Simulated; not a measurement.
A made-up structure of C3H2S, closed shell:

S1  (-1.834, 1.143, 0.974)
C2  (-0.586, 0.365, 0.311)
C3  (0.788, 0.033, 0.246)
C4  (-0.025, -0.508, -0.651)
H5  (0.494, -1.420, -0.798)
H6  (-0.137, -1.158, -1.507)
(Å)

It is relaxed with PBE-D4/def2-SVP and then PBE0-D4/def2-TZVP. Atoms count as bonded within 1.22 times the sum of their covalent radii (H–H: 0.88 Å). The end point is not checked to be a true minimum.

Does its bonding change? (A judgement: the text doesn't fix the answer.)

By the calculation: Yes. Formed: none; broken: C2–C4.

Where it ends: The first stage lowers the energy by 5.49 eV in 17 steps. It ends as C₃H₂S (C=C=C=S):
| atom | x (Å) | y (Å) | z (Å) |
| --- | --- | --- | --- |
| S1 | -1.5299 | 1.8618 | 1.4235 |
| C2 | -0.8443 | 0.7552 | 0.5563 |
| C3 | -0.2887 | -0.1416 | -0.1464 |
| C4 | 0.2868 | -1.0707 | -0.8747 |
| H5 | 1.2425 | -1.5082 | -0.5921 |
| H6 | -0.1678 | -1.4419 | -1.7911 |

For scale, one of the runs: PBE0-D4/def2-TZVP relaxation, 142 basis functions, launched by `dft run in.yaml --threads 2 --pin off --events-out ev --progress --plain --max-ram 4352MiB`. The run took about 18 s on 2 CPU threads of an Intel Xeon Platinum 8259CL (shared host).
